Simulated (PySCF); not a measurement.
## Checking a proposed structure

A compound C₄H₆N₂ gives the data below (simulated from a calculation) and was assigned the structure `Cn1cccn1`.

$^{13}$C{$^{1}$H} NMR (computed): δ 140.3 (CH), 137.2 (CH), 122.6 (CH), 33.6 (CH3).

$^{1}$H NMR (400 MHz, computed): δ 7.30 (d, J = 1.6 Hz, 1H), 7.15 (d, J = 1.4 Hz, 1H), 6.86 (t, J = 1.5 Hz, 1H), 3.77 (s, 3H).

Fast rotation and ring inversion assumed for equivalent nuclei, one conformer, no solvent, non-relativistic. Structure optimised with GFN2-xTB; σ from GIAO-PBE0/pcSseg-1; J couplings at B3LYP/pcJ-1 (spin–dipole term only in couplings to heteroatoms); PySCF 2.14.

Shifts are taken against calculated references (same method and geometry level): $^{1}$H (σref 31.72), $^{13}$C (σref 186.93) vs TMS.

(1) Compare with the shifts computed for the proposed structure, pairing carbons in order of shift.

(2) Which isomer fits?

## Answers

(1) Numbering as in the mapped SMILES `[CH3:1][n:2]1[cH:3][cH:4][cH:5][n:6]1`. Each H is labelled by its parent atom.

```csv
atom,computed for proposal,given list,difference
C5,141.0,140.3,+0.7
C3,131.7,137.2,-5.5
C4,112.8,122.6,-9.8
C1,39.5,33.6,+5.9
```

The rms difference is 6.3 ppm and the largest -9.8 ppm at C4 (aromatic CH). The proposal doesn't fit.

(2) `Cn1ccnc1`.

1. Carbon types of the structure: 3 × CH, 1 × CH3, which accounts for all hydrogens.
2. δC 140.3: aromatic CH between two ring heteroatoms.
3. δC 137.2, 122.6: aromatic CH next to a ring nitrogen.
4. δC 33.6: methyl carbon bonded to N; pulled downfield by the heteroatom.
5. δH 7.15: hydrogen on an aromatic CH between two ring heteroatoms; ring-current deshielding.

Other isomers checked: Cc1ncc[nH]1 (rms 9.3 ppm); Cc1cc[nH]n1 (rms 12.6 ppm).

The data come from this structure; uniqueness wasn't tested.

Multiplet labels drop couplings under 1 Hz and merge nearly equal ones. Unscaled 3J(H,H) at this level run about 10 % above measured values. Shifts are as computed. Against solution values, carbons near 30 ppm lie about +3 ppm off and those near 130 ppm about +5 ppm. Of 1211 compounds with measured shifts, 218 miss one by over three times the rms of a fit or turn the order of signals round; such compounds aren't used in these exercises.

Wall times with 12 atoms in the input: PBE0/pcSseg-1 NMR shielding (4 runs), 11 to 16 s each; B3LYP/pcJ-1 indirect spin-spin coupling, 27 s. They ran on one thread of Arm Neoverse V1 (where recorded). The times give a sense of scale, and aren't a controlled comparison. Some hosts were shared, so the times are rough.
